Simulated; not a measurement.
## Molecular dynamics of ClH$_{4}$NSi

The input (input.yaml):

```yaml
crystal:
  periodic: [false, false, false]
  atoms:
    - { symbol: Si, position_ang: [-0.1094, 0.2187, 0.7231] }
    - { symbol: Cl, position_ang: [1.6565, -1.2243, -0.2728] }
    - { symbol: "N", position_ang: [-0.6886, 0.1163, -0.8374] }
    - { symbol: H, position_ang: [0.366, -0.5755, -1.2744] }
    - { symbol: H, position_ang: [0.6677, 1.2944, 1.329] }
    - { symbol: H, position_ang: [-0.7273, -0.6253, 1.7365] }
    - { symbol: H, position_ang: [-1.1649, 0.7956, -1.4042] }
magnetization:
  spin_polarized: true
basis:
  gaussian: { orbitals: "6-31G*" }
hamiltonian:
  xc: pbe0
  dispersion: d4
md:
  timestep: 0.5
  n_steps: 150
  ensemble: nve
  temperature: 1000.0
  initial_velocities: maxwell_boltzmann
  seed: 441522
```

Command:

```bash
$ dft run input.yaml --threads 1 --pin off --max-ram 2048MiB --backend cpu --events-out ev --progress --plain --runs-dir out
```

It starts from a rough guess of a transition structure, not a stationary point.

Output, in part (step lines, the closing report, with atoms numbered from 0):

```
md step     0: t =     0.00 fs  T =  1000.0 K  F+E_penalty+E_count = -21944.45887956 eV  E_kin = 0.646300 eV  conserved = -21943.81257957 eV  (26 SCF iters)
[... lines left out ...]
Total energy: -21945.40445506 eV, -806.4787385940 hartree
Atom 0 at    -0.012288     0.120335     0.308328 Å, force     0.833420    -2.006457    -1.729455 eV/Å
Atom 1 at     1.890330    -1.369505     0.057375 Å, force    -2.074671     1.216079    -0.369926 eV/Å
Atom 2 at    -1.379961     0.579200    -0.755298 Å, force     0.558814    -5.895703     0.802385 eV/Å
Atom 3 at    -1.261792     1.453094    -1.009584 Å, force     0.938568     6.420823    -0.804157 eV/Å
Atom 4 at     0.905360     1.170409     0.396100 Å, force     0.745358     1.838486     0.340490 eV/Å
Atom 5 at    -0.345654    -0.539928     1.517063 Å, force    -0.837350    -0.380350     1.006283 eV/Å
Atom 6 at    -1.478623     0.220565    -1.712937 Å, force    -0.164140    -1.192879     0.754380 eV/Å
Dipole moment:    -0.639882     0.649835    -0.263112 e Å
```

The steps, from the saved trajectory:

```csv
time (fs),T (K),potential energy less start (eV),conserved less start (meV/atom)
0,1000,0.000,0.00
2.5,1525,-0.338,0.23
5,2675,-1.104,-3.09
7.5,2380,-0.908,-2.37
10,2335,-0.862,0.13
12.5,2994,-1.289,0.00
15,3997,-1.960,-3.25
17.5,3848,-1.864,-3.30
20,2935,-1.249,0.25
22.5,2885,-1.219,-0.09
25,3303,-1.503,-2.11
27.5,2726,-1.128,-1.81
30,2181,-0.763,0.00
32.5,2762,-1.139,0.00
35,3842,-1.855,-2.60
37.5,3434,-1.590,-2.46
40,2417,-0.915,0.13
42.5,2591,-1.028,0.00
45,3513,-1.632,-1.17
47.5,3801,-1.822,-1.71
50,2931,-1.250,-0.33
52.5,2856,-1.200,-0.08
55,3015,-1.307,-0.60
57.5,3110,-1.377,-1.90
60,1478,-0.308,0.10
62.5,1823,-0.537,-0.66
65,2160,-0.746,0.47
67.5,2543,-1.002,-0.60
70,1374,-0.241,0.14
72.5,1991,-0.645,-0.65
75,2464,-0.946,0.08
```

All steps were run. The conserved energy stayed within 3.3 meV per atom of its start (net change 0.08 meV per atom), so there is no drift, though single steps change it by up to 24 meV in the whole system, a sign of fast motions only just resolved. The kinetic energy rose, since the run started high on the potential surface and went downhill. A run of 0.075 ps of so small a system gives no equilibrium averages. The orbitals were unrestricted but ended closed-shell.

The planned step would form Cl2–H4 and break Si1–Cl2, N3–H4. These pairs go: Cl2–H4 1.76 → 4.36 Å, Si1–Cl2 2.49 → 2.43 Å, N3–H4 1.33 → 0.92 Å. In the last frame they stand as before the step (other bonds may differ from the relaxed reactants and products). It ends as one piece, ClH4NSi. Pairs count as bonded within 1.25 times the sum of covalent radii (0.12 Å more for H–H).

Last frame:

```xyz
7
Properties=species:S:1:pos:R:3
Si -0.012 0.120 0.308
Cl 1.890 -1.369 0.057
N -1.380 0.579 -0.755
H -1.262 1.453 -1.010
H 0.905 1.170 0.396
H -0.346 -0.540 1.517
H -1.479 0.221 -1.713
```

Time of the run: 8.4 min on 1 thread of Arm Neoverse V2 (shared host), peak memory 0.15 GiB.
